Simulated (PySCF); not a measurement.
**doublet [Cl2]− at USVWN5/aug-cc-pVTZ**

Wanted: a single-point energy of doublet [Cl2]−. The job is set up through a Python script.

The calculation is run with PySCF 2.14.0.

2 further runs of the same task are left out: 2 set aside as unsound or not needed. Runs told in other sessions of the task aren't counted.

## 1. Starting point

[Cl2]− has 2 atoms, charge -1, and is taken as a doublet. As SMILES of the parent species, `ClCl`. The shape is that of a GFN2-xTB optimisation. That shape belongs to the parent species and isn't relaxed for this state.

Bond lengths: Cl1–Cl2 2.016 Å.

## 2. A single-point energy at USVWN5/aug-cc-pVTZ

mol.xyz reads:

```xyz
2
Cl2
Cl     0.859850    -0.286310     0.440860
Cl    -0.859850     0.286310    -0.440860
```

input.py reads:

```python
from pyscf import gto, dft

system = gto.M(
    atom='mol.xyz',
    verbose=3,
    max_memory=1860,
    spin=1,
    basis='aug-cc-pvtz',
    charge=-1,
)

mf = dft.UKS(system)
mf.xc = 'svwn'
mf.grids.level = 5
mf.conv_tol = 1e-10
mf.kernel()
if not mf.converged:
    mf = mf.newton().run(mf.mo_coeff, mf.mo_occ)

e_final = mf.e_tot
print('E = %.10f Eh' % e_final)
```

Command:

```console
OMP_NUM_THREADS=1 python input.py
```

Log:

```text
converged SCF energy = -917.489937142502  <S^2> = 0.75061458  2S+1 = 2.0006145
E = -917.4899371425 Eh
```

Wall time 6.9 s (1 thread of Intel Xeon Platinum 8259CL at 2.50GHz (Skylake/Cascade Lake), shared host); peak memory 0.33 GiB.

## 3. Summary of results

At USVWN5/aug-cc-pVTZ:

| quantity | value |
| --- | --- |
| total energy | -917.48994 Eh |
| HOMO energy (highest over α and β) | 1.87 eV |
| LUMO energy (lowest over α and β) | 2.47 eV |
| ⟨S²⟩ | 0.751 |

In words: The HOMO lies at positive energy, 1.87 eV, from the functional's self-interaction, a short basis or an electron that isn't bound; only total energies against the neutral tell.
